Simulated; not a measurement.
# The pair N₂···CH₃Cl: a pair, distance and turn, part 2 of 2

A grid of calculations on the pair N₂···CH₃Cl, to see where the energy is lowest and how it rises around there.

RHF-MP2, frozen core/def2-SVPD. Earlier steps stand in the parts before.

### Step 8. The run at (3.428 Å, −12°)

input.yaml reads:

```yaml
crystal:
  periodic: [false, false, false]
  atoms:
    - { symbol: "N", position_ang: [0.813539, -0.022833, -3.032274] }
    - { symbol: "N", position_ang: [-0.036074, -0.016231, -2.296409] }
    - { symbol: C, position_ang: [-0.265091, 0.008362, 1.135648] }
    - { symbol: Cl, position_ang: [1.487962, 0.005387, 0.774101] }
    - { symbol: H, position_ang: [-0.810459, 0.003628, 0.187643] }
    - { symbol: H, position_ang: [-0.499279, 0.910081, 1.709886] }
    - { symbol: H, position_ang: [-0.500371, -0.886918, 1.719457] }
basis:
  gaussian: { orbitals: def2-SVPD }
hamiltonian:
  xc: hf
output:
  forces: true
correlation:
  method: mp2
```

The run is started by

```console
> dft run input.yaml --threads 1 --pin off --max-ram 2560MiB --backend cpu --events-out ev --progress --plain --runs-dir out
```

The log of the run:

```text
Warning: RAYON_NUM_THREADS=1 ignored (pool sized by the plan → 1); use --threads N
Engine: dft, aarch64-unknown-linux-gnu
Functional definition: HF
  exchange = exact_x
  correlation = 0
1076 factors; integrals over basis functions are off by at most 1.2e-3 eV
mean field evaluation 1: about -16537.5604 eV, gradient 1.6e1 eV
mean field evaluation 2: about -16538.0297 eV, gradient 1.7e1 eV
mean field evaluation 4: about -16538.9318 eV, gradient 1.4e0 eV
mean field evaluation 8: about -16538.9421 eV, gradient 8.6e-5 eV
mean field -16538.94212808 eV, -607.7949127093 hartree, gradient 3.7e-6 eV, S^2 0.000000; 0 other end points of the search recorded, 0 dependent functions left out
8 core orbitals not correlated: weight in the atoms' cores, before any rotation towards them, 1.000 or more for the frozen orbitals, at most 0.000 for the correlated occupied ones
reference -16538.94212808 eV, -607.7949127093 hartree; 12, 12 occupied and 91, 91 virtual orbitals, 1076 factors
second order -17.23986184 eV of doubles, -0.00000000 eV of singles
the calculation of the forces begins
Total energy: -16556.18198992 eV, -608.4284659464 hartree
Atom 0 at     0.813539    -0.022833    -3.032274 Å, force     0.007645    -0.000169    -0.022254 eV/Å
Atom 1 at    -0.036074    -0.016231    -2.296409 Å, force    -0.005507     0.000076     0.008663 eV/Å
Atom 2 at    -0.265091     0.008362     1.135648 Å, force     0.001778    -0.000236     0.006933 eV/Å
Atom 3 at     1.487962     0.005387     0.774101 Å, force     0.005233     0.000018     0.008947 eV/Å
Atom 4 at    -0.810459     0.003628     0.187643 Å, force    -0.008928     0.000016     0.002303 eV/Å
Atom 5 at    -0.499279     0.910081     1.709886 Å, force    -0.000185    -0.000654    -0.002202 eV/Å
Atom 6 at    -0.500371    -0.886918     1.719457 Å, force    -0.000035     0.000949    -0.002390 eV/Å
Dipole moment:    -0.394589     0.000582     0.069612 e Å
```

It took 8.2 s on 1 thread of Arm Neoverse N1, shared host; peak memory 0.24 GiB.

On the map this point reads −10 kJ/mol.

### Step 9. All points together

218 points were computed, and 7 have no value (skipped by design, atoms too close, or no result). Energies in kJ/mol, from the two partners far apart, frozen as in the relaxed pair, each in its own basis (no counterpoise correction):

| turn of N1, N2 about its own atom N2 (°) ↓, distance Cl4···N2 (Å) → | 2.897 | 2.932 | 2.989 | 3.059 | 3.139 | 3.228 | 3.325 | 3.428 | 3.537 | 3.651 | 3.771 | 3.896 | 4.025 | 4.159 | 4.297 |
| --- | --- | --- | --- | --- | --- | --- | --- | --- | --- | --- | --- | --- | --- | --- | --- |
| 156 | 91 | 80 | 64 | 48 | 34 | 22 | 12 | 5 | 0 | −4 | −6 | −7 | −7 | −7 | −7 |
| 132 | 22 | 18 | 13 | 8 | 4 | 0 | −3 | −5 | −6 | −6 | −6 | −6 | −6 | −5 | −5 |
| 108 | 11 | 9 | 6 | 2 | 0 | −2 | −4 | −5 | −5 | −5 | −5 | −5 | −5 | −4 | −4 |
| 84 | 9 | 7 | 4 | 1 | −1 | −3 | −4 | −5 | −6 | −6 | −6 | −5 | −5 | −5 | −4 |
| 60 | 6 | 4 | 1 | −1 | −4 | −5 | −6 | −7 | −7 | −7 | −7 | −6 | −6 | −5 | −5 |
| 36 | 2 | 1 | −2 | −4 | −6 | −7 | −8 | −9 | −9 | −8 | −8 | −7 | −7 | −6 | −5 |
| 12 | 0 | −2 | −4 | −6 | −7 | −9 | −9 | −10 | −10 | −9 | −9 | −8 | −7 | −7 | −6 |
| −12 | 1 | −1 | −3 | −5 | −7 | −9 | −9 | −10 | −10 | −9 | −9 | −8 | −7 | −6 | −6 |
| −36 | 10 | 7 | 3 | −1 | −4 | −6 | −8 | −8 | −9 | −9 | −8 | −8 | −7 | −6 | −6 |
| −60 | 44 | 38 | 29 | 20 | 12 | 6 | 1 | −3 | −5 | −6 | −7 | −7 | −7 | −6 | −6 |
| −84 | 205 | 185 | 156 | 125 | 96 | 70 | 49 | 32 | 19 | 10 | 4 | 0 | −3 | −4 | −5 |
| −108 | – | – | – | – | 284 | 213 | 154 | 107 | 71 | 45 | 26 | 13 | 5 | −1 | −4 |
| −132 | – | – | – | 393 | 313 | 241 | 180 | 129 | 90 | 59 | 36 | 20 | 8 | 1 | −4 |
| −156 | 617 | 568 | 494 | 414 | 336 | 263 | 198 | 144 | 100 | 66 | 40 | 22 | 9 | 1 | −5 |
| −180 | 369 | 333 | 281 | 227 | 175 | 130 | 91 | 61 | 38 | 21 | 9 | 1 | −4 | −6 | −8 |

The largest force on an atom (eV/Å) at each point:

```csv
"turn of N1, N2 about its own atom N2 (°) ↓, distance Cl4···N2 (Å) →",2.897,2.932,2.989,3.059,3.139,3.228,3.325,3.428,3.537,3.651,3.771,3.896,4.025,4.159,4.297
156,3.3,2.9,2.5,2.0,1.5,1.1,0.8,0.5,0.4,0.2,0.2,0.1,0.1,0.1,0.1
132,0.8,0.7,0.6,0.5,0.4,0.3,0.3,0.2,0.2,0.1,0.1,0.1,0.1,0.1,0.1
108,0.7,0.6,0.5,0.4,0.3,0.2,0.2,0.1,0.1,0.1,0.1,0.1,0.1,0.1,0.1
84,0.5,0.4,0.3,0.2,0.2,0.1,0.1,0.1,0.1,0.1,0.1,0.1,0.1,0.1,0.1
60,0.5,0.4,0.3,0.2,0.1,0.1,0.1,0.1,0.1,0.1,0.1,0.1,0.1,0.1,0.1
36,0.5,0.5,0.4,0.3,0.2,0.1,0.1,0.1,0.0,0.0,0.0,0.0,0.0,0.0,0.0
12,0.5,0.4,0.4,0.3,0.2,0.1,0.1,0.0,0.0,0.0,0.0,0.0,0.0,0.0,0.0
−12,0.5,0.4,0.3,0.2,0.2,0.1,0.0,0.0,0.0,0.1,0.1,0.1,0.1,0.1,0.1
−36,0.7,0.6,0.5,0.4,0.3,0.2,0.1,0.1,0.1,0.1,0.1,0.1,0.1,0.1,0.1
−60,2.0,1.8,1.5,1.2,0.9,0.7,0.5,0.3,0.2,0.2,0.1,0.1,0.1,0.1,0.1
−84,6.7,6.2,5.4,4.5,3.6,2.8,2.1,1.5,1.0,0.7,0.5,0.3,0.2,0.1,0.1
−108,–,–,–,–,8.6,6.7,5.0,3.6,2.5,1.7,1.1,0.7,0.4,0.3,0.1
−132,–,–,–,10.1,8.4,6.7,5.2,4.0,3.0,2.2,1.6,1.1,0.7,0.4,0.3
−156,16.7,15.7,14.1,12.2,10.3,8.5,6.7,5.2,3.9,2.8,2.0,1.4,0.9,0.6,0.3
−180,11.9,11.0,9.5,8.0,6.4,5.0,3.8,2.8,1.9,1.3,0.8,0.5,0.3,0.2,0.1
```

### Step 10. Results

This closing draws on all 2 parts.

| quantity | value |
| --- | --- |
| lowest point | (3.428 Å, −12°), −10 kJ/mol |
| highest computed point (blank points may lie higher) | (2.897 Å, −156°), 627 kJ/mol above the lowest |
| largest force on an atom (eV/Å) | 0.0 at (3.537 Å, 12°) to 16.7 at (2.897 Å, −156°); 0.0 at the lowest point |
| time for the whole task | 34 min on 1 thread, shared host |

**Reading.** The lowest computed point is at (3.428 Å, −12°), −10 kJ/mol from the two partners far apart, frozen as in the relaxed pair, each in its own basis (no counterpoise correction). The grid is coarse, so the lowest point of the scanned range may lie between grid points; coordinates that were held can hide deeper minima. The highest computed point, (2.897 Å, −156°), lies 627 kJ/mol above the lowest. Between some neighbouring points the energy changes steeply, from close contacts of the rigid frames or a change of state; the map doesn't tell which. No counterpoise correction was made, so wells between separate parts tend to come out somewhat too deep.
